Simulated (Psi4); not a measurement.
# wB97M-V/aug-cc-pVTZ run of OH− (hydroxide)

Aim: the vertical ionisation energy of OH− (hydroxide) at wB97M-V/aug-cc-pVTZ, from 2 runs. The job is set up through a QCSchema input.

Program for the calculation: Psi4 1.11.

2 further runs of the same task are left out: 2 set aside as unsound or not needed.

## (1) The system as given

The species is OH− (2 atoms), meant as a singlet with charge -1. As SMILES, `[OH-]`. The coordinates come from a PBE0-D4/def2-TZVPD relaxation.

Bond lengths: O1–H2 0.964 Å.

## (2) A single-point energy at wB97M-V/aug-cc-pVTZ

File job.json:

```json
{
 "schema_name": "qcschema_input",
 "schema_version": 1,
 "molecule": {
  "schema_name": "qcschema_molecule",
  "schema_version": 2,
  "symbols": ["O", "H"],
  "geometry": [0.77818922, -0.2490659, 0.4015668, -0.77818922, 0.2490659, -0.4015668],
  "molecular_charge": -1,
  "molecular_multiplicity": 1,
  "fix_symmetry": "c1"
 },
 "driver": "energy",
 "model": {
  "method": "wb97m-v",
  "basis": "aug-cc-pVTZ"
 },
 "keywords": {
  "puream": true,
  "e_convergence": 1e-09,
  "d_convergence": 1e-08,
  "scf_type": "pk",
  "dft_radial_points": 99,
  "dft_spherical_points": 590
 }
}
```

Started as:

```sh
$ psi4 --qcschema job.json -n 1 --memory 1600MB
```

stdout:

```text
[...]
  Running in c1 symmetry.
[...]
  Nuclear repulsion =    4.393567041470714
[...]
  Multiplicity = 1
[...]
  Nalpha       = 5
  Nbeta        = 5
[...]
    Number of basis functions: 69
[...]
   @RKS iter   1:   -75.49596670264610   -3.22887e-01   1.25006e-02 ADIIS/DIIS
[...]
   @RKS iter  11:   -75.80399099394879   -1.53193e-11   4.61979e-09 DIIS
[...]
    Orbital Energies [Eh]
    ---------------------
    Doubly Occupied:
       1A    -18.978754     2A     -0.721367     3A     -0.200065
       4A     -0.061530     5A     -0.061530
[...]
  @RKS Final Energy:   -75.80399099394879
   => Energetics <=
    Nuclear Repulsion Energy =              4.3935670414707140
    One-Electron Energy =                -116.2930649094021192
    Two-Electron Energy =                  42.5587725192140525
    DFT Exchange-Correlation Energy =      -6.5053324214485757
    Empirical Dispersion Energy =           0.0000000000000000
    VV10 Nonlocal Energy =                  0.0420667762171465
    Total Energy =                        -75.8039909939487728
[...]
 Multipole Moments:
 ------------------------------------------------------------------------------------
     Multipole            Electronic (a.u.)      Nuclear  (a.u.)        Total (a.u.)
 ------------------------------------------------------------------------------------
 L = 1.  Multiply by 2.5417464519 to convert [e a0] to [Debye]
 Dipole X            :         -0.0000000            0.0000000           -0.0000000
 Dipole Y            :         -0.0000000            0.0000000           -0.0000000
 Dipole Z            :          0.3930362           -0.8494811           -0.4564450
 Magnitude           :                                                    0.4564450
[...]
```

The result, in JSON:

```text
{
 "driver": "energy",
 "model": {
  "method": "wb97m-v",
  "basis": "aug-cc-pVTZ"
 },
 "success": true,
 "return_result": -75.80399099394879,
 "properties": {
  "calcinfo_nbasis": 69,
  "calcinfo_nmo": 69,
  "calcinfo_nalpha": 5,
  "calcinfo_nbeta": 5,
  "calcinfo_natom": 2,
  "nuclear_repulsion_energy": 4.393567041470714,
  "return_energy": -75.80399099394879,
  "scf_one_electron_energy": -116.29306490940212,
  "scf_two_electron_energy": 42.55877251921405,
  "scf_vv10_energy": 0.04206677621714654,
  "scf_xc_energy": -6.505332421448576,
  "scf_dipole_moment": [-1.3378260592570476e-16, -7.303695290424724e-15, -0.4564449756754386],
  "scf_total_energy": -75.80399099394879,
  "scf_iterations": 11
 }
}
```

It took 11 s on 1 thread of Intel Xeon 6975P-C (Granite Rapids), shared host; peak memory 0.86 GiB.

## (3) Doublet neutral OH, same level

File job.json:

```json
{
  "schema_name": "qcschema_input",
  "schema_version": 1,
  "molecule": {
    "schema_name": "qcschema_molecule",
    "schema_version": 2,
    "symbols": ["O", "H"],
    "geometry": [0.77818922, -0.2490659, 0.4015668, -0.77818922, 0.2490659, -0.4015668],
    "molecular_charge": 0,
    "molecular_multiplicity": 2,
    "fix_symmetry": "c1"
  },
  "driver": "energy",
  "model": {
    "method": "wb97m-v",
    "basis": "aug-cc-pVTZ"
  },
  "keywords": {
    "reference": "uks",
    "puream": true,
    "e_convergence": 1e-09,
    "d_convergence": 1e-08,
    "scf_type": "pk",
    "dft_radial_points": 99,
    "dft_spherical_points": 590,
    "maxiter": 100
  }
}
```

Started as:

```sh
$ psi4 --qcschema job.json -n 1 --memory 1600MB
```

stdout:

```text
[...]
  Running in c1 symmetry.
[...]
  Nuclear repulsion =    4.393567041470714
[...]
  Multiplicity = 2
[...]
  Nalpha       = 5
  Nbeta        = 4
[...]
    Number of basis functions: 69
[...]
   @UKS iter   1:   -75.70178256145142   -5.28703e-01   4.54959e-03 ADIIS/DIIS
[...]
   @UKS iter  10:   -75.74029303057890   -2.54374e-12   4.17500e-09 DIIS
[...]
   @S^2 Observed:                7.527660120E-01
[...]
    Orbital Energies [Eh]
    ---------------------
    Alpha Occupied:
       1A    -19.412377     2A     -1.152840     3A     -0.597167
       4A     -0.525421     5A     -0.465782
    Alpha Virtual:
       6A      0.010514     7A      0.108587     8A      0.124982
       9A      0.131569    10A      0.151510    11A      0.227970
      12A      0.236284    13A      0.240167    14A      0.370047
      15A      0.569374    16A      0.583305    17A      0.584859
      18A      0.659077    19A      0.666798    20A      0.777292
      21A      0.795110    22A      0.805861    23A      0.836535
      24A      0.875308    25A      0.875482    26A      0.908592
[...]
  @UKS Final Energy:   -75.74029303057890
   => Energetics <=
    Nuclear Repulsion Energy =              4.3935670414707140
    One-Electron Energy =                -112.6412161110423824
    Two-Electron Energy =                  38.8680810797498708
    DFT Exchange-Correlation Energy =      -6.3996211134689913
    Empirical Dispersion Energy =           0.0000000000000000
    VV10 Nonlocal Energy =                  0.0388960727118934
    Total Energy =                        -75.7402930305788971
[...]
 Multipole Moments:
 ------------------------------------------------------------------------------------
     Multipole            Electronic (a.u.)      Nuclear  (a.u.)        Total (a.u.)
 ------------------------------------------------------------------------------------
 L = 1.  Multiply by 2.5417464519 to convert [e a0] to [Debye]
 Dipole X            :          0.0000000            0.0000000            0.0000000
 Dipole Y            :          0.0000000            0.0000000            0.0000000
 Dipole Z            :          0.2017025           -0.8494811           -0.6477787
 Magnitude           :                                                    0.6477787
[...]
```

The result, in JSON:

```text
{
 "driver": "energy",
 "model": {
  "method": "wb97m-v",
  "basis": "aug-cc-pVTZ"
 },
 "success": true,
 "return_result": -75.7402930305789,
 "properties": {
  "calcinfo_nbasis": 69,
  "calcinfo_nmo": 69,
  "calcinfo_nalpha": 5,
  "calcinfo_nbeta": 4,
  "calcinfo_natom": 2,
  "nuclear_repulsion_energy": 4.393567041470714,
  "return_energy": -75.7402930305789,
  "scf_one_electron_energy": -112.64121611104238,
  "scf_two_electron_energy": 38.86808107974987,
  "scf_vv10_energy": 0.038896072711893395,
  "scf_xc_energy": -6.399621113468991,
  "scf_dipole_moment": [8.531899485702951e-16, 2.137513541862726e-15, -0.6477786707356366],
  "scf_total_energy": -75.7402930305789,
  "scf_iterations": 10
 }
}
```

Run time: 12 s. Hardware: 1 thread of Intel Xeon 6975P-C (Granite Rapids), shared host; peak memory 0.86 GiB.

## (4) Outcome

Level: wB97M-V/aug-cc-pVTZ.

| quantity | value |
| --- | --- |
| singlet OH−: total energy | -75.80399 Eh |
| singlet OH−: HOMO energy | -1.67 eV |
| singlet OH−: LUMO energy | 4.38 eV |
| singlet OH−: HOMO–LUMO gap (to an unbound level, set by the basis) | 6.05 eV |
| doublet neutral OH: total energy | -75.74029 Eh |
| doublet neutral OH: dipole moment | 1.65 D |
| doublet neutral OH: HOMO energy (highest over α and β) | -11.79 eV |
| doublet neutral OH: LUMO energy (lowest over α and β) | -2.10 eV |
| doublet neutral OH: ⟨S²⟩ | 0.753 |
| vertical detachment energy (to the doublet neutral) | 1.733 eV |

In words: The vertical ionisation energy comes to 1.73 eV (167 kJ/mol). The negative HOMO energy of the first species, 1.67 eV, lies 0.06 eV below that difference.
